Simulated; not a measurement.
Pulling on the C1–H3 bond in CH2O (SMILES C=O) (multiplicity 1 held, fragments rigid). Energies count from the point at 1.108 Å.
Geometry at that point (charge 0, multiplicity 1):
```tsv
atom	x (Å)	y (Å)	z (Å)
C	-0.5167	0.0983	0.0005
O	0.6610	-0.1258	-0.0006
H	-1.2695	-0.7141	0.0007
H	-0.9186	1.1303	0.0013
```

Restricted levels (R-, RO-) in cc, def2 and unpolarised 6-31G sets keep to the state of the molecule at rest. Unrestricted levels (U-) break spin symmetry where that is lower. Active spaces are followed from a long bond inwards. Levels need not reach the same state.

Frozen-core correlation.

The values were computed with an electronic-structure code (Gaussian orbitals). Each number belongs to the level named beside it.

Energies in kcal/mol.

```
R (Å)  R-HF/cc-pVTZ  R-PBE/cc-pVTZ  U-wB97X-V/cc-pVTZ  FIC-MRCISD+Q on CASSCF(2,2)/cc-pVTZ
-----  ------------  -------------  -----------------  -----------------------------------
0.886          24.9           28.2               27.1                                 26.2
0.997           4.0            6.1                5.3                                  4.9
1.108           0.0            0.0                0.0                                  0.0
1.218           5.0            2.4                3.5                                  3.7
1.329          14.7            9.1               11.4                                 11.6
1.495          32.8           22.1               26.9                                 26.5
1.661          51.8           35.7               43.2                                 41.3
1.938          81.1           56.2               68.3                                 62.0
2.215         105.8           72.8               83.5                                 76.5
2.547         129.8           88.1               90.6                                 86.8
2.990         154.0          102.1               93.5                                 92.6
3.544         175.3          112.4               94.4                                 94.7
```

Doubts at one or more of the structures used: a restricted determinant that unrestricted orbitals would lower (R-HF/cc-pVTZ, R-PBE/cc-pVTZ); a spin-contaminated determinant (U-wB97X-V/cc-pVTZ).

The program is a first-principles code.
